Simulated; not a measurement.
Antifluorite Na₂Se, treated with G0W0@HSE06 (plane waves, hard PAW, contour deformation).

The cell has the measured lattice parameters. Conventional cell: a = 6.8232 Å, b = 6.8232 Å, c = 6.8232 Å, α = 90.00°, β = 90.00°, γ = 90.00°.

The quasiparticle gap at Γ at a fixed k mesh 4×4×4:

| response cutoff | value (eV) |
|---|---|
| 100 eV, 331 empty bands | 4.047 |
| 150 eV, 609 empty bands | 4.126 |
| 200 eV, 937 empty bands | 4.162 |
| 250 eV, 1310 empty bands | 4.181 |

Q: Taking the value to converge with the response cutoff E as E^(−3/2), extrapolate from the last two rows.

A: With y = y∞ + c/w and weights w = 2828 and 3953 for the last two rows, y∞ = (w2 y2 − w1 y1)/(w2 − w1) = (3953 × 4.181 − 2828 × 4.162)/1125 = 4.229 eV, which lies 0.048 beyond the last row. Successive pairs of rows give 4.220, 4.229, 4.229. The limit also hangs on the law assumed, so its last digits aren't firm.

The other settings are not extrapolated, so this is the limit in one setting alone.

Spin–orbit coupling is not included.

Note: GW on a hybrid start was not checked against another program.
